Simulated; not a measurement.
Geometry (Å), basis def2-TZVP:
```xyz
2

N      0.00000     0.00000    -0.13024
H      0.00000     0.00000     0.91165
```

Output of a run of the program:

```
Functional definition: PBE0
integrals: 0.00 GiB planned
199 factors; their error is unknown
mean field: 0.07 GiB planned
mean field evaluation 1: about -1500.7978 eV, gradient 1.3e1 eV
mean field evaluation 2: about -1500.9472 eV, gradient 1.1e1 eV
mean field evaluation 4: about -1501.5029 eV, gradient 6.7e-2 eV
mean field evaluation 8: about -1501.5035 eV, gradient 6.2e-4 eV
mean field -1501.50349238 eV, -55.1792355894 hartree, gradient 4.8e-5 eV, S^2 2.006271; 0 other end points of the search recorded, 0 dependent functions left out
the calculation of the forces begins
reference -1501.50350726 eV, -55.1792361362 hartree; 5, 3 occupied and 32, 34 virtual orbitals, 199 factors
relax step   1: F+E_penalty+E_count = -1501.50349238 eV  Δ(F+E_penalty+E_count) = +0.000e0 eV  max|allowed force component| = 8.324e-2 eV/Å  Δτ_max = 0.0000 Å  (23 SCF iters, accepted)
these checks for a lower state are left out or cut short: starts, cluster_reference, orbital_swaps, neighbouring_geometries, increment
integrals: 0.00 GiB planned
199 factors; their error is unknown
mean field: 0.07 GiB planned
mean field evaluation 16: about -1501.5035 eV, gradient 1.6e-1 eV
mean field -1501.50357648 eV, -55.1792386801 hartree, gradient 8.6e-6 eV, S^2 2.006257; 0 other end points of the search recorded, 0 dependent functions left out
the calculation of the forces begins
reference -1501.50359137 eV, -55.1792392270 hartree; 5, 3 occupied and 32, 34 virtual orbitals, 199 factors
relax step   2: F+E_penalty+E_count = -1501.50357648 eV  Δ(F+E_penalty+E_count) = -8.410e-5 eV  max|allowed force component| = 2.585e-2 eV/Å  Δτ_max = 0.0008 Å  (30 SCF iters, accepted)
these checks for a lower state are left out or cut short: starts, cluster_reference, orbital_swaps, neighbouring_geometries, increment
integrals: 0.00 GiB planned
199 factors; their error is unknown
mean field: 0.07 GiB planned
mean field -1501.50358539 eV, -55.1792390075 hartree, gradient 8.6e-6 eV, S^2 2.006252; 0 other end points of the search recorded, 0 dependent functions left out
the calculation of the forces begins
reference -1501.50360028 eV, -55.1792395544 hartree; 5, 3 occupied and 32, 34 virtual orbitals, 199 factors
relax step   3: F+E_penalty+E_count = -1501.50358539 eV  Δ(F+E_penalty+E_count) = -8.909e-6 eV  max|allowed force component| = 1.237e-4 eV/Å  Δτ_max = 0.0003 Å  (31 SCF iters, accepted)
integrals: 0.00 GiB planned
199 factors; their error is unknown
mean field: 0.07 GiB planned
mean field evaluation 32: about -1501.5035 eV, gradient 1.6e-1 eV
mean field -1501.50358539 eV, -55.1792390075 hartree, gradient 8.6e-6 eV, S^2 2.006252; 1 other end points of the search recorded, 0 dependent functions left out
the calculation of the forces begins
reference -1501.50360028 eV, -55.1792395544 hartree; 5, 3 occupied and 32, 34 virtual orbitals, 199 factors
Total energy: -1501.50360028 eV, -55.1792395544 hartree
Atom 0 at     0.000000    -0.000000    -0.129119 Å, force    -0.000000    -0.000000    -0.000124 eV/Å
Atom 1 at    -0.000000     0.000000     0.910532 Å, force     0.000000     0.000000     0.000124 eV/Å
Dipole moment:    -0.000000     0.000000     0.333678 e Å
```

Task: Write an input that produces this run.

Result: One answer among several that fit: 
Input:
```yaml
crystal:
  periodic: [false, false, false]
  atoms:
    - {symbol: N, position_ang: [-0.00000000, -0.00000000, -0.13023549]}
    - {symbol: H, position_ang: [0.00000000, 0.00000000, 0.91164840]}
basis:
  gaussian:
    orbitals: def2-TZVP
hamiltonian:
  xc: {name: PBE0}
magnetization: {spin_polarized: true, initial_magnetization: 2}
relax: {f_tol: 0.003, max_steps: 100}
```
